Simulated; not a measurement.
Program: an electronic-structure code. Geometries: PBE0-D4/def2-TZVP. ΔE: electronic, gas phase. CCSD(T)/CBS adds triple-zeta CCSD(T) − MP2 to the extrapolated MP2 energy (def2 sets, frozen cores). This one scheme is used for every species. Each species was taken in one conformer, which may not be the lowest.

Consider the substitution at a C–F bond: `CC(N)(F)F` + H₂S → `CC(N)(F)S` + H–F.

`CC(N)(F)F`:

```xyz
10

C     0.395    0.817   -0.724
C    -0.098    0.055    0.475
N    -0.715   -1.165    0.156
F     0.963   -0.112    1.352
F    -0.992    0.804    1.175
H    -0.441    1.033   -1.387
H     1.142    0.230   -1.260
H     0.851    1.748   -0.391
H    -0.998   -1.654    0.996
H    -0.106   -1.755   -0.393
```

H₂S:

Cartesian coordinates in Å:
```
S -0.601 -0.107 -0.104
H 0.529 -0.742 -0.448
H 0.072 0.849 0.552
```

`CC(N)(F)S`:

Cartesian coordinates in Å:
```
C -0.201 0.352 -1.129
C 0.003 0.009 0.326
N -0.070 -1.377 0.552
F -0.984 0.711 1.044
S 1.625 0.538 0.974
H -1.189 0.009 -1.450
H 0.565 -0.128 -1.737
H -0.147 1.430 -1.271
H -0.019 -1.603 1.536
H -0.898 -1.784 0.138
H 1.315 1.843 1.018
```

H–F:

Cartesian coordinates in Å:
```
F -0.030 -0.356 -0.289
H 0.030 0.356 0.289
```

```csv
level,ΔE (kJ/mol)
MP2/def2-QZVPP,1.9
MP2/CBS(def2),-1.6
```

**Question.** What does CCSD(T)/CBS give? (Best estimate.)

**Answer.** The calculation gave: +10.6 kJ/mol. The listed levels differ from it by -8.7, -12.2 kJ/mol.

**Question.** What do rigid-rotor, harmonic-oscillator terms from PBE0-D4/def2-TZVP frequencies (298.15 K, 1 bar) make of the CCSD(T)/CBS value? (An estimate is asked.)

**Answer.** The program gave: ΔZPE = +3.6 kJ/mol, ΔH = +15.1 kJ/mol, ΔS = -15 J/(mol·K), ΔG = +19.5 kJ/mol.

Largest T1 diagnostic among the species: 0.011.

At CCSD(T), def2-SVP lies +30.9 kJ/mol from the extrapolated value and def2-TZVPP +8.5 kJ/mol. In def2-TZVPP, CCSD(T) changes the Hartree–Fock value by −31.6 kJ/mol (the triples alone add −4.9 kJ/mol) and MP2 changes it by −43.7 kJ/mol.

CCSD(T)/CBS has its own doubt, a few kJ/mol and more with outer-core shells, so smaller differences from it don't rank the levels.

Wall times of runs on species here (2 to 11 atoms): PBE0-D4/def2-TZVPP single point (4 runs), 0.15 to 2.8 s each on 2 to 4 threads; CCSD(T)/def2-SVP single point (4 runs), 0.15 to 4.1 s each on 2 to 4 threads; CCSD(T)/def2-QZVPP single point (2 runs), 0.75 to 8 s each on 2 threads; CCSD(T)/def2-TZVPP single point (4 runs), 0.25 s to 1.9 min each on 2 to 4 threads; MP2/def2-QZVPP single point (2 runs), 9 to 17 s each on 4 threads; PBE0-D4/def2-TZVP vibrational analysis (4 runs), 1.2 s to 1.9 min each on 2 to 4 threads. They ran on AMD EPYC 7B13 or Intel Xeon 6975P-C (where recorded). Some hosts were shared with other jobs. The program was a development build.
